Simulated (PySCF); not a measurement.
Geometries of 2 isomers of [C4H7O]- (charge -1), from PySCF, PBE0-D3(BJ)/def2-SVP geometry optimisation, gas phase. One conformer each, no zero-point energy, no frequencies.

Question: Which is lower in electronic energy at this level?
A.
```xyz
12
angstrom
C     -1.381    1.481   -0.049
C     -0.086    0.990   -0.100
O      0.997    1.592    0.137
C      0.064   -0.498   -0.507
C      0.971   -1.235    0.467
H     -1.558    2.531    0.210
H     -2.244    0.848   -0.282
H     -0.916   -0.998   -0.605
H      0.542   -0.515   -1.506
H      0.471   -1.377    1.441
H      1.849   -0.591    0.635
H      1.299   -2.225    0.103
```
B.
```xyz
12
angstrom
C      1.664    0.310    0.537
C      0.588   -0.432    0.239
C     -0.781    0.042   -0.250
C     -1.849   -0.350    0.818
O     -1.020   -0.452   -1.442
H      1.595    1.406    0.546
H      2.648   -0.126    0.752
H      0.681   -1.529    0.199
H     -0.730    1.193   -0.161
H     -1.681    0.094    1.820
H     -1.878   -1.451    0.906
H     -2.835   -0.031    0.436
```

Answer: A. That is `C=C([O-])CC`, 29.5 kcal/mol below the other.

```
         SMILES               atoms numbered as above      E (Eh)  relative (kcal/mol)  relative (kJ/mol)  dipole about centre of mass (D)
    C=C([O-])CC   [CH2:1]=[C:2]([O-:3])[CH2:4][CH3:5]  -231.41760                  0.0                0.0                             3.83
C=C[C@H](C)[O-]  [CH2:1]=[CH:2][C@H:3]([CH3:4])[O-:5]  -231.37060                 29.5              123.4                             3.33
```

Cost: of two timed runs behind this (PBE0-D3(BJ)/def2-SVP geometry optimisation; inputs of 12 atoms), the shorter took 20 s of wall time and the longer 40 s, on one thread (processor not recorded).
